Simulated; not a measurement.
The input, for the program:

```yaml
crystal:
  periodic: [false, false, false]
  atoms:
    - {symbol: Al, position_ang: [0.106456, -1.907568, 0.238003]}
    - {symbol: Ge, position_ang: [-0.058419, 0.491911, 1.193278]}
    - {symbol: Ga, position_ang: [0.018202, 0.210982, -1.297725]}
    - {symbol: H, position_ang: [0.101310, 1.018377, -2.599463]}
basis:
  gaussian: {orbitals: cc-pVDZ}
correlation: {method: fic_mrcisd_q, electrons: outside_noble_gas, active_space: {window: {electrons: 5, orbitals: 5}}}
magnetization: {spin_polarized: true, initial_magnetization: 3}
```

```sh
$ dft run in.yaml --threads 1 --pin off --events-out ev --progress --plain --max-ram 2393MiB
```

Task: One thing in this input was set wrong on purpose, beside settings that are merely unusual. What is the gravest fault, and what does the program do?

Result: Active space on unrestricted orbitals. How the run ends: refused.
```
Error: invalid value for `correlation.active_space`: it starts from restricted Hartree–Fock orbitals; set hamiltonian.xc: hf without magnetization.spin_polarized
```

The run behind this (4 atoms in its input) lasted 0.03 s of wall time on one thread of Intel Xeon at 2.6 GHz. The host was shared, and the program was a development build.
